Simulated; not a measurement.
C3H6ClF, SMILES `CC(C)(F)Cl`, relaxed with RKS PBE-D4/def2-SVP from a rough embedded geometry. The force threshold is 0.03 eV/Å; the program also tests the step.

Total charge 0; spin multiplicity 1.

Start:

```xyz
11

C    -0.523    0.021   -1.153
C    -0.446   -0.123    0.337
C     0.928    0.205    0.803
F    -1.258    0.762    0.962
Cl   -0.909   -1.751    0.888
H     0.089   -0.735   -1.683
H    -0.312    0.992   -1.488
H    -1.584   -0.232   -1.451
H     1.735   -0.512    0.382
H     1.038    0.157    1.897
H     1.243    1.217    0.505
```

Question: How much energy does the relaxation release, and in how many steps? (An estimate is asked.)

Answer: the program gave: 0.29 eV, in 4 steps.

Question: Which bonds change most? (Estimate.)

Answer: the program gave: C1–H7 from 1.049 to 1.109 Å; C2–Cl5 from 1.781 to 1.835 Å; C3–H9 from 1.158 to 1.106 Å; C2–C3 from 1.488 to 1.518 Å.

Question: Give the relaxed structure. (Estimate.)

Answer: the program gave:
```xyz
11

C    -0.581   -0.014   -1.179
C    -0.403   -0.095    0.326
C     0.997    0.203    0.833
F    -1.281    0.788    0.920
Cl   -0.877   -1.778    0.879
H     0.078   -0.739   -1.693
H    -0.328    1.011   -1.521
H    -1.632   -0.231   -1.444
H     1.729   -0.511    0.411
H     1.019    0.132    1.936
H     1.281    1.233    0.534
```
